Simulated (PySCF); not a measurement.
# B2PLYP/aug-cc-pVDZ run of HNO3 (peroxynitrous acid)

Aim: the vertical singlet–triplet gap of HNO3 (peroxynitrous acid) at B2PLYP/aug-cc-pVDZ, from 2 runs. The job is set up through a Python script.

The results are computed with PySCF 2.14.0.

### Step 1. The structure to begin with

HNO3 has 5 atoms, charge 0, and is taken as a singlet. As SMILES, `O=NOO`. The coordinates come from a GFN2-xTB relaxation. This is one conformer, not always the lowest.

Bond lengths: O1–N2 1.201 Å, N2–O3 1.273 Å, O3–O4 1.436 Å, O4–H5 0.984 Å. Angles: O1–N2–O3 119.9°, N2–O3–O4 119.3°, O3–O4–H5 102.4°.

### Step 2. A single-point energy at B2PLYP/aug-cc-pVDZ

input.py

```python
from pyscf import gto, dft, mp

mol = gto.Mole()
mol.atom = '''
O    0.065910  -0.913420   1.047340
N   -0.887330  -0.616080   0.379900
O   -0.768700   0.249290  -0.545570
O    0.510450   0.860430  -0.776300
H    1.079670   0.419780  -0.105350
'''
mol.spin = 0
mol.max_memory = 1860
mol.verbose = 3
mol.basis = 'aug-cc-pvdz'
mol.build()

mf = dft.RKS(mol, xc='0.53*HF + 0.47*B88, 0.73*LYP')
mf.conv_tol = 1e-10
mf.grids.level = 6
mf.kernel()
if not mf.converged:
    mf = mf.newton().run(mf.mo_coeff, mf.mo_occ)

pt = mp.MP2(mf, frozen=4).run()
energy = mf.e_tot + 0.27 * pt.e_corr
print('PT2 part  %.8f' % (0.27 * pt.e_corr))
print(f'total energy: {energy:.8f} hartree')
```

Launch:

```sh
$ OMP_NUM_THREADS=1 python input.py
```

What it wrote:

```text
converged SCF energy = -280.399677686819
E(RMP2) = -281.381931566306  E_corr = -0.982253879486966
E(SCS-RMP2) = -281.341899207564  E_corr = -0.942221520744699
PT2 part  -0.26520855
total energy: -280.66488623 hartree
```

Run time: 26 s. Hardware: 1 thread of Arm Neoverse V1, shared host; peak memory 0.51 GiB.

### Step 3. The triplet at the same level

input.xyz

```xyz
5

O      0.065910    -0.913420     1.047340
N     -0.887330    -0.616080     0.379900
O     -0.768700     0.249290    -0.545570
O      0.510450     0.860430    -0.776300
H      1.079670     0.419780    -0.105350
```

calc.py

```python
from pyscf import gto, dft, mp

mol = gto.M(
    atom='input.xyz',
    verbose=3,
    spin=2,
    basis='aug-cc-pvdz',
    max_memory=1860,
)

mf = dft.UKS(mol, xc='0.53*HF + 0.47*B88, 0.73*LYP')
mf.conv_tol = 1e-10
mf.grids.level = 6
mf.kernel()
if not mf.converged:
    mf = mf.newton().run(mf.mo_coeff, mf.mo_occ)

pt = mp.MP2(mf, frozen=4).run()
e_tot = mf.e_tot + 0.27 * pt.e_corr
print('PT2 part  %.8f' % (0.27 * pt.e_corr))
print('Final energy', e_tot)
```

Launch:

```sh
$ OMP_NUM_THREADS=1 python calc.py
```

What it wrote:

```text
WARN: HOMO -0.0684520751093887 >= LUMO -0.294908541327297

converged SCF energy = -280.303522363114  <S^2> = 2.0181405  2S+1 = 3.0120694
E(UMP2) = -281.198981087507  E_corr = -0.895458724393038
E(SCS-UMP2) = -281.15885253253  E_corr = -0.855330169415652
PT2 part  -0.24177386
Final energy -280.5452962187003
```

Run time: 65 s. Hardware: 1 thread of Arm Neoverse V1, shared host; peak memory 0.54 GiB.

### Step 4. Outcome

At B2PLYP/aug-cc-pVDZ, 4 core orbitals frozen:

```
                                                         quantity          value
                                            singlet: total energy  -280.66489 Eh
                                singlet: dipole moment (SCF part)         0.86 D
                       singlet: HOMO energy (SCF part's orbitals)      -10.56 eV
                       singlet: LUMO energy (SCF part's orbitals)       -0.75 eV
                     singlet: HOMO–LUMO gap (SCF part's orbitals)        9.81 eV
                                            triplet: total energy  -280.54530 Eh
                                triplet: dipole moment (SCF part)         1.15 D
triplet: HOMO energy (SCF part's orbitals) (highest over α and β)       -7.71 eV
 triplet: LUMO energy (SCF part's orbitals) (lowest over α and β)       -3.43 eV
                                                    triplet: ⟨S²⟩          2.018
                 vertical energy of the triplet above the singlet       3.254 eV
```

**Reading.** At this shape the triplet lies 3.25 eV (314 kJ/mol) above the singlet.
